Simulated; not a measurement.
Elastic constant C12 of tetradymite Sb2Te3 at several levels of theory

No measured value is used here.

```
level (code)         value (GPa)  cell (Å³/atom)
-------------------  -----------  --------------
LDA                22.5           30.72
PBEsol             20.3           31.47
PBE-D3(BJ)         19.6           31.48
PBE-D4       (withheld)           31.45
r²SCAN             17.4           34.09
```

Task: Fill in the missing entries.

Result: 
- PBE-D4, value (GPa): 20.0

LDA: LDA has no dispersion term either, though it tends to give short spacings of layers, chains or molecules. PBEsol, r²SCAN: the cell comes from a level without a dispersion term, which matters for the spacing of layers, chains or molecules. PBE-D3(BJ), PBE-D4: the dispersion coefficients are held fixed in the derivatives. Each level is taken at its own relaxed cell. Cutoffs differ between the levels. The program's density-functional and Hartree–Fock values are scalar-relativistic unless marked +SOC, with PAW data made under PBE.
